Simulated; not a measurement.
We consider fcc Al, described by HSE06 (PAW).

An unreconstructed slab of the (110) face, in its r²SCAN geometry and not relaxed further under HSE06 (forces up to 0.10 eV/Å remain), has 8 atoms, two equal faces of 11.274 Å² each and an energy of -4301.3232 eV. A bulk cell of 2 atoms with the same orientation and in-plane k mesh has -1075.7011 eV. Energies are extrapolated to zero smearing.

Numerical settings: plane-wave cutoff 500 eV, 6×10×1 k mesh (along the axes of the cell as run), Fermi–Dirac smearing 0.1 eV, scalar-relativistic PAW data made under PBE.

Worked out: γ = (E_slab − N E_bulk per atom)/2A = [-4301.3232 − 8 × (-1075.7011/2)]/(2 × 11.274) = 0.0657 eV/Å². With 16.022 J/m² per eV/Å² this is 1.05 J/m², or 0.74 eV per surface cell and face.

Note: exact exchange on metals is sensitive to the k mesh and can open a false gap; the run warned that its exchange threshold was loose for the stress.
